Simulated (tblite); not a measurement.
**C3H6P2 (SMILES C=C/C=P\P): GFN1-xTB**

We compute the response to a field of C3H6P2. Input form: a Python script.

The calculation is run with tblite 0.8.0.

11 further runs of the same task are left out: 11 set aside as unsound or not needed.

## 1. The structure to begin with

C3H6P2 has 11 atoms, charge 0, and is taken as a singlet. As SMILES, `C=C/C=P\P`. The coordinates come from a GFN2-xTB relaxation. This is one conformer, not always the lowest.

Bond lengths: C1–C2 1.336 Å, C2–C3 1.428 Å, C3–P4 1.693 Å, P4–P5 2.196 Å, C1–H6 1.078 Å, C1–H7 1.076 Å, C2–H8 1.084 Å, C3–H9 1.084 Å, P5–H10 1.393 Å, P5–H11 1.393 Å. Some angles: C1–C2–C3 123.0°, C2–C3–P4 131.1°, C3–P4–P5 107.2°, C1–C2–H8 119.2°, C3–C2–H8 117.8°, C2–C1–H6 121.5°, C2–C1–H7 121.9°, C2–C3–H9 115.1°, P4–C3–H9 113.8°, P4–P5–H10 96.3°.

## 2. The response to a field at GFN1-xTB

geom.xyz

```xyz
11

C     -1.649600    -0.350900    -1.097490
C     -0.576620    -0.159900    -0.325020
C      0.480080     0.736100    -0.669830
P      1.912590     1.131750     0.141680
P      1.948650    -0.033560     2.002320
H     -1.770370     0.170020    -2.033010
H     -2.435220    -1.032100    -0.819970
H     -0.492490    -0.704590     0.608160
H      0.352380     1.256480    -1.612620
H      1.594980    -1.251610     1.426340
H      0.635600     0.238310     2.379430
```

xtb_job.py

```python
"""GFN1-xTB finite-field polarizability"""
import json
import numpy as np
from tblite.interface import Calculator
from tblite.library import ffi
from tblite.interface import symbols_to_numbers

symbols = list(map(str, np.loadtxt("geom.xyz", skiprows=2, usecols=0, dtype=str, ndmin=1)))
numbers = np.array(symbols_to_numbers(symbols))
positions = np.loadtxt("geom.xyz", skiprows=2, usecols=(1, 2, 3), ndmin=2) / 0.5291772

def dipole(field):
    calc = Calculator("GFN1-xTB", numbers, positions, charge=0, uhf=0)
    calc.set("verbosity", 0)
    calc.set("accuracy", 0.01)
    calc.add("electric-field", ffi.new("double[3]", list(field)))
    return calc.singlepoint()

F = 0.001  # field step, atomic units
wfn = dipole([0.0, 0.0, 0.0])
alpha = np.array([(dipole(F * v).get('dipole') - dipole(-F * v).get('dipole')) / (2 * F) for v in np.eye(3)])
print(f"E = {wfn.get('energy'):.8f} Eh")
print("polarizability tensor (bohr^3)")
for row in alpha:
    print("".join(f"{v:12.4f}" for v in row))
w = np.linalg.eigvalsh((alpha + alpha.T) / 2)
print("principal values", np.round(w, 3), " isotropic %.3f" % w.mean())
out = {k: np.asarray(wfn.get(k)).tolist() for k in ("energy", "gradient", "charges", "dipole", "orbital-energies", "orbital-occupations")}
out.update(symbols=symbols, positions=(positions * 0.529177210903).tolist(), alpha=alpha.tolist())
json.dump(out, open("results.json", "w"))
```

On the command line:

```
$ python xtb_job.py
```

The log of the run:

```text
E = -14.77030763 Eh
polarizability tensor (bohr^3)
    111.4581     14.0949     27.9864
     14.0935     74.4134     -6.4080
     27.9863     -6.4079     99.2703
principal values [ 61.323  88.966 134.853]  isotropic 95.047
```

Run time: 0.18 s. Hardware: 1 thread of Arm Neoverse V1, shared host.

## 3. Results

Level: GFN1-xTB.

| quantity | value |
| --- | --- |
| total energy | -14.77031 Eh |
| dipole moment | 1.05 D |
| HOMO energy | -10.86 eV |
| LUMO energy | -8.43 eV |
| HOMO–LUMO gap | 2.42 eV |
| largest force on an atom | 0.643 eV/Å |
| mean static polarisability | 95.0 bohr³ |

What this shows: The largest force is 0.64 eV/Å: the shape isn't a stationary point for this species at this level.
